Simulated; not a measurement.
# C2F2 (ethyne, difluoro-), step by step

We compute a structure relaxation (singlet C2F2, HF/6-31G**), then vibrational wavenumbers (singlet C2F2, HF/6-31G**), then the energy (singlet C2F2, MP2/pcseg-1), then the energy (doublet [C2F2]+, UMP2/pcseg-1), then a geometry optimisation (doublet [C2F2]+, UHF/6-31G**) of C2F2 and its partners. 

Program for the calculation: unnamed code.

**1. The molecule**

C2F2 has 4 atoms, charge 0, and is taken as a singlet. SMILES: `FC#CF`. The shape was changed from the relaxed one by the stated rule. The run starts from this shape.

Bond lengths: F1–C2 1.279 Å, C2–C3 1.151 Å, C3–F4 1.348 Å. Angles: F1–C2–C3 170.3°, C2–C3–F4 169.0°.

**2. A structure relaxation at HF/6-31G(d,p) (Cartesian functions) (run 1)**

Contents of in.yaml:

```yaml
crystal:
  periodic: [false, false, false]
  atoms:
    - {symbol: F, position_ang: [-0.187745, 0.151043, 1.914573]}
    - {symbol: C, position_ang: [-0.022959, 0.097695, 0.647782]}
    - {symbol: C, position_ang: [-0.063281, -0.001301, -0.498124]}
    - {symbol: F, position_ang: [0.143740, -0.077160, -1.827537]}
basis:
  gaussian:
    orbitals: 6-31G_st__st_.json
hamiltonian:
  xc: hf
relax: {}
```

The basis set 6-31G** is read from a file made from the Basis Set Exchange's data (not shown).

Launch:

```console
$ dft run in.yaml --threads 1 --pin off --max-ram 2610MiB --events-out events.jsonl --progress --plain --runs-dir runs
```

Log (excerpt; [...] marks lines left out):

```text
Warning: RAYON_NUM_THREADS=1 ignored (pool sized by the plan → 1); use --threads N
[...]
Functional definition: HF
  name "HF"
[...]
590 factors; integrals over basis functions are off by at most 1.6e-4 eV
[...]
mean field -7468.20224277 eV, -274.4513702923 hartree, gradient 1.3e-5 eV, S^2 0.000000; 0 other end points of the search recorded, 0 dependent functions left out
[...]
reference -7468.20224277 eV, -274.4513702923 hartree; 15, 15 occupied and 45, 45 virtual orbitals, 590 factors
relax step   1: F+E_penalty+E_count = -7468.20224277 eV  Δ(F+E_penalty+E_count) = +0.000e0 eV  max|allowed force component| = 6.103e0 eV/Å  Δτ_max = 0.0000 Å  (31 SCF iters, accepted)
[...]
relax step   4: F+E_penalty+E_count = -7468.41112718 eV  Δ(F+E_penalty+E_count) = -1.121e-2 eV  max|allowed force component| = 3.172e-1 eV/Å  Δτ_max = 0.0154 Å  (22 SCF iters, accepted)
[...]
relax step   5: F+E_penalty+E_count = -7468.41157888 eV  Δ(F+E_penalty+E_count) = -4.517e-4 eV  max|allowed force component| = 4.834e-3 eV/Å  Δτ_max = 0.0018 Å  (25 SCF iters, accepted)
590 factors; integrals over basis functions are off by at most 1.3e-4 eV
[...]
mean field -7468.41157888 eV, -274.4590632526 hartree, gradient 2.9e-5 eV, S^2 0.000000; 1 other end points of the search recorded, 0 dependent functions left out
[...]
reference -7468.41157888 eV, -274.4590632526 hartree; 15, 15 occupied and 45, 45 virtual orbitals, 590 factors
Total energy: -7468.41157888 eV, -274.4590632526 hartree
Atom 0 at    -0.175979     0.159417     1.908193 Å, force     0.001463     0.001075     0.000573 eV/Å
Atom 1 at    -0.077216     0.079533     0.639328 Å, force    -0.001759    -0.001835     0.003280 eV/Å
Atom 2 at     0.012615     0.005809    -0.520941 Å, force    -0.001139     0.000579    -0.004834 eV/Å
Atom 3 at     0.110335    -0.074482    -1.789886 Å, force     0.001434     0.000182     0.000981 eV/Å
Dipole moment:     0.000086     0.000036     0.000031 e Å
```

Wall time 3.3 s (1 thread of Arm Neoverse V1, shared host); peak memory 0.099 GiB.

Steps, from the record of the run:

```csv
step,energy from the first frame kept (eV),largest force (eV/Å)
1,0.0000,6.2262
2,-0.1540,1.3167
3,-0.1977,0.7205
4,-0.2089,0.3186
5,-0.2093,0.0050
```

After the run. Bond lengths: F1–C2 1.275 Å, C2–C3 1.166 Å, C3–F4 1.275 Å. Angles: F1–C2–C3 180.0°, C2–C3–F4 180.0°.

**3. The harmonic vibrations at HF/6-31G(d,p) (Cartesian functions) (run 2)**

Contents of input.yaml:

```yaml
crystal:
  periodic: [false, false, false]
  atoms:
    - {symbol: F, position_ang: [-0.175979, 0.159417, 1.908193]}
    - {symbol: C, position_ang: [-0.077216, 0.079533, 0.639328]}
    - {symbol: C, position_ang: [0.012615, 0.005809, -0.520941]}
    - {symbol: F, position_ang: [0.110335, -0.074482, -1.789886]}
basis:
  gaussian:
    orbitals: 6-31G_st__st_.json
hamiltonian:
  xc: hf
phonons:
  temperatures: {t_min: 300, t_max: 1500, t_step: 300}
```

The basis set 6-31G** is read from a file made from the Basis Set Exchange's data (not shown).

Launch:

```console
$ dft run input.yaml --threads 1 --pin off --max-ram 2610MiB --events-out events.jsonl --progress --plain --runs-dir runs
```

Log (excerpt; [...] marks lines left out):

```text
Warning: RAYON_NUM_THREADS=1 ignored (pool sized by the plan → 1); use --threads N
Functional definition: HF
  name "HF"
[...]
590 factors; integrals over basis functions are off by at most 1.3e-4 eV
[...]
mean field -7468.41157891 eV, -274.4590632538 hartree, gradient 9.1e-6 eV, S^2 0.000000; 0 other end points of the search recorded, 0 dependent functions left out
[...]
reference -7468.41157891 eV, -274.4590632538 hartree; 15, 15 occupied and 45, 45 virtual orbitals, 590 factors
[...]
590 factors; integrals over basis functions are off by at most 1.3e-4 eV
[...]
mean field -7468.41157564 eV, -274.4590631337 hartree, gradient 1.2e-6 eV, S^2 0.000000; 0 other end points of the search recorded, 0 dependent functions left out
[...]
reference -7468.41157564 eV, -274.4590631337 hartree; 15, 15 occupied and 45, 45 virtual orbitals, 590 factors
[...]
590 factors; integrals over basis functions are off by at most 1.3e-4 eV
[...]
reference -7468.41138901 eV, -274.4590562751 hartree; 15, 15 occupied and 45, 45 virtual orbitals, 590 factors
[...]
590 factors; integrals over basis functions are off by at most 1.3e-4 eV
mean field -7468.41138587 eV, -274.4590561596 hartree, gradient 1.3e-6 eV, S^2 0.000000; 0 other end points of the search recorded, 0 dependent functions left out
[...]
reference -7468.41138587 eV, -274.4590561596 hartree; 15, 15 occupied and 45, 45 virtual orbitals, 590 factors
Total energy: -7468.41157891 eV, -274.4590632538 hartree
Atom 0 at    -0.175979     0.159417     1.908193 Å, force     0.001461     0.001075     0.000604 eV/Å
Atom 1 at    -0.077216     0.079533     0.639328 Å, force    -0.001760    -0.001834     0.003269 eV/Å
Atom 2 at     0.012615     0.005809    -0.520941 Å, force    -0.001131     0.000576    -0.004891 eV/Å
Atom 3 at     0.110335    -0.074482    -1.789886 Å, force     0.001430     0.000183     0.001018 eV/Å
Dipole moment:     0.000085     0.000036     0.000033 e Å
Vibrations: 325.94 325.94 456.04 456.04 863.87 1479.21 2801.03 cm⁻¹, zero-point energy 0.415847 eV
```

It took 11 s on 1 thread of Arm Neoverse V1, shared host; peak memory 0.099 GiB.

**4. A single-point energy at MP2/pcseg-1 (run 3)**

Contents of in.yaml:

```yaml
crystal:
  periodic: [false, false, false]
  atoms:
    - {symbol: F, position_ang: [-0.175979, 0.159417, 1.908193]}
    - {symbol: C, position_ang: [-0.077216, 0.079533, 0.639328]}
    - {symbol: C, position_ang: [0.012615, 0.005809, -0.520941]}
    - {symbol: F, position_ang: [0.110335, -0.074482, -1.789886]}
basis:
  gaussian:
    orbitals: pcseg-1.json
magnetization:
  spin_polarized: false
  initial_magnetization: 0
correlation:
  method: mp2
output: {orbitals: {seedname: orbitals}}
```

The basis set pcseg-1 is read from a file made from the Basis Set Exchange's data (not shown).

Launch:

```console
$ dft run in.yaml --threads 1 --pin off --max-ram 2610MiB --events-out events.jsonl --progress --plain --runs-dir runs
```

Log:

```text
Warning: RAYON_NUM_THREADS=1 ignored (pool sized by the plan → 1); use --threads N
Functional definition: HF
  name "HF"
  exchange = exact_x
  correlation = 0
564 factors; integrals over basis functions are off by at most 1.2e-3 eV
mean field evaluation 1: about -7465.2174 eV, gradient 2.1e1 eV
mean field evaluation 2: about -7465.2355 eV, gradient 2.1e1 eV
mean field evaluation 4: about -7466.1644 eV, gradient 2.2e0 eV
mean field evaluation 8: about -7466.1734 eV, gradient 2.0e-5 eV
mean field -7466.17339411 eV, -274.3768114794 hartree, gradient 1.2e-6 eV, S^2 0.000000; 0 other end points of the search recorded, 0 dependent functions left out
4 core orbitals not correlated: weight in the atoms' cores, before any rotation towards them, 1.000 or more for the frozen orbitals, at most 0.000 for the correlated occupied ones
reference -7466.17339411 eV, -274.3768114794 hartree; 11, 11 occupied and 41, 41 virtual orbitals, 564 factors
second order -16.50258461 eV of doubles, -0.00000000 eV of singles
Total energy: -7482.67597872 eV, -274.9832702779 hartree
```

Run time: 0.62 s. Hardware: 1 thread of Arm Neoverse V1, shared host; peak memory 0.088 GiB.

**5. The doublet cation: the energy at UMP2/pcseg-1 (run 4)**

Contents of input.yaml:

```yaml
basis:
  gaussian:
    orbitals: pcseg-1.json
crystal:
  periodic: [false, false, false]
  atoms:
    - {symbol: F, position_ang: [-0.175979, 0.159417, 1.908193]}
    - {symbol: C, position_ang: [-0.077216, 0.079533, 0.639328]}
    - {symbol: C, position_ang: [0.012615, 0.005809, -0.520941]}
    - {symbol: F, position_ang: [0.110335, -0.074482, -1.789886]}
total_charge: 1
magnetization:
  spin_polarized: true
  initial_magnetization: 1
correlation:
  method: mp2
```

The basis set pcseg-1 is read from a file made from the Basis Set Exchange's data (not shown).

Launch:

```console
$ dft run input.yaml --threads 1 --pin off --max-ram 2610MiB --events-out events.jsonl --progress --plain --runs-dir runs
```

Log (excerpt; [...] marks lines left out):

```text
Warning: RAYON_NUM_THREADS=1 ignored (pool sized by the plan → 1); use --threads N
Functional definition: HF
  name "HF"
[...]
564 factors; integrals over basis functions are off by at most 1.2e-3 eV
[...]
mean field -7455.53288646 eV, -273.9857800359 hartree, gradient 2.0e-10 eV, S^2 0.754101; 4 other end points of the search recorded, 0 dependent functions left out
4 core orbitals not correlated: weight in the atoms' cores, before any rotation towards them, 1.000 or more for the frozen orbitals, at most 0.000 for the correlated occupied ones
reference -7455.53288646 eV, -273.9857800359 hartree; 11, 10 occupied and 41, 42 virtual orbitals, 564 factors
second order -15.65544257 eV of doubles, -0.00000000 eV of singles
Total energy: -7471.18832904 eV, -274.5611069388 hartree
```

It took 5.7 s on 1 thread of Arm Neoverse V1, shared host; peak memory 0.12 GiB.

**6. The doublet cation: a geometry optimisation at UHF/6-31G(d,p) (Cartesian functions) (run 5)**

Contents of molecule.yaml:

```yaml
crystal:
  periodic: [false, false, false]
  atoms:
    - symbol: F
      position_ang: [-0.175979, 0.159417, 1.908193]
    - symbol: C
      position_ang: [-0.077216, 0.079533, 0.639328]
    - symbol: C
      position_ang: [0.012615, 0.005809, -0.520941]
    - symbol: F
      position_ang: [0.110335, -0.074482, -1.789886]
basis:
  gaussian:
    orbitals: 6-31G_st__st_.json
magnetization:
  spin_polarized: true
  initial_magnetization: 1
hamiltonian:
  xc: hf
relax: {}
total_charge: 1
```

The basis set 6-31G** is read from a file made from the Basis Set Exchange's data (not shown).

Launch:

```console
$ dft run molecule.yaml --threads 1 --pin off --max-ram 2610MiB --events-out events.jsonl --progress --plain --runs-dir runs
```

Log (excerpt; [...] marks lines left out):

```text
Warning: RAYON_NUM_THREADS=1 ignored (pool sized by the plan → 1); use --threads N
[...]
Functional definition: HF
  name "HF"
[...]
590 factors; integrals over basis functions are off by at most 1.3e-4 eV
[...]
mean field -7458.09374642 eV, -274.0798899035 hartree, gradient 2.7e-8 eV, S^2 0.754013; 3 other end points of the search recorded, 0 dependent functions left out
[...]
reference -7458.09374642 eV, -274.0798899035 hartree; 15, 14 occupied and 45, 46 virtual orbitals, 590 factors
relax step   1: F+E_penalty+E_count = -7458.09374642 eV  Δ(F+E_penalty+E_count) = +0.000e0 eV  max|allowed force component| = 9.650e0 eV/Å  Δτ_max = 0.0000 Å  (457 SCF iters, accepted)
[...]
relax step   3: F+E_penalty+E_count = -7458.43987310 eV  Δ(F+E_penalty+E_count) = -1.642e-2 eV  max|allowed force component| = 2.106e-1 eV/Å  Δτ_max = 0.0179 Å  (217 SCF iters, accepted)
[...]
relax step   4: F+E_penalty+E_count = -7458.44007589 eV  Δ(F+E_penalty+E_count) = -2.028e-4 eV  max|allowed force component| = 3.883e-3 eV/Å  Δτ_max = 0.0010 Å  (205 SCF iters, accepted)
590 factors; integrals over basis functions are off by at most 1.3e-4 eV
[...]
mean field -7458.44007589 eV, -274.0926172767 hartree, gradient 8.8e-11 eV, S^2 0.753734; 4 other end points of the search recorded, 0 dependent functions left out
[...]
reference -7458.44007589 eV, -274.0926172767 hartree; 15, 14 occupied and 45, 46 virtual orbitals, 590 factors
Total energy: -7458.44007589 eV, -274.0926172767 hartree
Atom 0 at    -0.173338     0.157412     1.875634 Å, force     0.000844     0.000405    -0.001429 eV/Å
Atom 1 at    -0.079078     0.080892     0.661805 Å, force    -0.000465    -0.001140    -0.003883 eV/Å
Atom 2 at     0.014240     0.004354    -0.543442 Å, force    -0.000963     0.000539     0.003805 eV/Å
Atom 3 at     0.107931    -0.072381    -1.757302 Å, force     0.000584     0.000196     0.001508 eV/Å
Dipole moment:     0.000193     0.000061     0.000011 e Å
```

Wall time 15 s (1 thread of Arm Neoverse V1, shared host); peak memory 0.13 GiB.

Steps, from the record of the run:

```csv
step,energy from the first frame kept (eV),largest force (eV/Å)
1,0.0000,9.6975
2,-0.3297,0.9779
3,-0.3461,0.2117
4,-0.3463,0.0041
```

After the run. Bond lengths: F1–C2 1.220 Å, C2–C3 1.211 Å, C3–F4 1.220 Å. Angles: F1–C2–C3 180.0°, C2–C3–F4 180.0°.

**7. Outcome**

| quantity | value |
| --- | --- |
| run 1, HF/6-31G**: total energy at the end | -274.45906 Eh |
| run 1, HF/6-31G**: dipole moment | 0.00 D |
| run 2, HF/6-31G**: largest force on an atom | 0.005 eV/Å |
| run 2, HF/6-31G**: lowest harmonic wavenumber | 326 cm⁻¹ |
| run 2, HF/6-31G**: highest harmonic wavenumber | 2801 cm⁻¹ |
| run 2, HF/6-31G**: zero-point energy | 40.1 kJ/mol |
| run 3, MP2/pcseg-1: total energy | -274.98327 Eh |
| run 3, MP2/pcseg-1: HOMO energy (Hartree–Fock orbitals) | -11.86 eV |
| run 3, MP2/pcseg-1: LUMO energy (Hartree–Fock orbitals) | 5.97 eV |
| run 3, MP2/pcseg-1: HOMO–LUMO gap (Hartree–Fock orbitals) | 17.82 eV |
| run 3, MP2/pcseg-1: correlation energy (4 core orbitals frozen) | -606.5 mEh |
| doublet cation, run 4: total energy | -274.56111 Eh |
| doublet cation, run 4: correlation energy (4 core orbitals frozen) | -575.3 mEh |
| doublet cation, run 4: ⟨S²⟩ | 0.754 |
| doublet cation, run 5: total energy at the end | -274.09262 Eh |
| doublet cation, run 5: ⟨S²⟩ | 0.754 |
| vertical ionisation energy (to the doublet cation), MP2/pcseg-1 | 11.488 eV |
| adiabatic ionisation energy (to the doublet cation, no zero-point term), HF/6-31G** | 9.972 eV |

In words: At MP2/pcseg-1: the vertical ionisation energy comes to 11.49 eV (1108 kJ/mol). At HF/6-31G**: the adiabatic ionisation energy (to the doublet cation, no zero-point term) is 9.97 eV (962 kJ/mol). The optimisation (run 1, HF/6-31G**) took 4 steps and changed the energy by -0.209 eV. Mulliken charges (run 1, HF/6-31G**) run from -0.25 on F4 to +0.25 on C2. All 7 modes are real, so the shape is a minimum at this level. The optimisation (doublet cation, run 5) took 3 steps and changed the energy by -0.346 eV.
